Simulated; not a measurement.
Geometry optimisation, RKS r2SCAN/STO-3G.

Input file:

```yaml
crystal:
  periodic: [false, false, false]
  atoms:
    - { symbol: C, position_ang: [0.3802, -1.3049, 0.4093] }
    - { symbol: C, position_ang: [-0.2204, -0.0538, -0.3027] }
    - { symbol: C, position_ang: [-1.0885, -0.1477, -1.3067] }
    - { symbol: O, position_ang: [-1.7278, -0.2233, -2.1997] }
    - { symbol: C, position_ang: [0.2872, 1.2736, 0.1455] }
    - { symbol: Cl, position_ang: [-0.5023, 1.7593, 1.6859] }
    - { symbol: H, position_ang: [-0.013, -2.1863, -0.0458] }
    - { symbol: H, position_ang: [0.0829, -1.2446, 1.4469] }
    - { symbol: H, position_ang: [1.4287, -1.2579, 0.3769] }
    - { symbol: H, position_ang: [1.3684, 1.2573, 0.3565] }
    - { symbol: H, position_ang: [0.0699, 2.0714, -0.5455] }
basis:
  gaussian: { orbitals: STO-3G }
hamiltonian:
  xc: r2scan
relax:
  f_tol: 0.02
  max_steps: 40
scf:
  lower_state_search: "off"
```

Launched with:

```bash
$ dft run input.yaml --threads 1 --pin off --max-ram 2048MiB --backend cpu --events-out ev --progress --plain --runs-dir out
```

Problem. Where does it end, and by what steps?

Solution. The forces met the threshold. Limits of this set-up: minimal basis. After 6 steps the energy has fallen by 1.209 eV; O4 moved furthest, 0.12 Å. The start is strongly strained (largest force component 14 eV/Å).

| step | energy less start (eV) | largest force component (eV/Å) | accepted |
| --- | --- | --- | --- |
| 0 | 0.0000 | 14.056 | yes |
| 1 | -1.1621 | 1.464 | yes |
| 2 | -1.1992 | 0.488 | yes |
| 3 | -1.2074 | 0.146 | yes |
| 4 | -1.2085 | 0.065 | yes |
| 5 | -1.2092 | 0.035 | yes |
| 6 | -1.2093 | 0.014 | yes |

```xyz
11
Properties=species:S:1:pos:R:3
C 0.374 -1.302 0.401
C -0.128 -0.056 -0.338
C -1.052 -0.154 -1.306
O -1.835 -0.252 -2.236
C 0.302 1.302 0.145
Cl -0.560 1.813 1.746
H -0.042 -2.220 -0.038
H 0.079 -1.254 1.463
H 1.474 -1.356 0.352
H 1.376 1.312 0.406
H 0.077 2.108 -0.575
```

Whether the end is a true minimum wasn't checked by a vibrational analysis.

Run time: 22 s on 1 thread of Arm Neoverse V1, with other jobs on the host, peak memory 0.12 GiB.
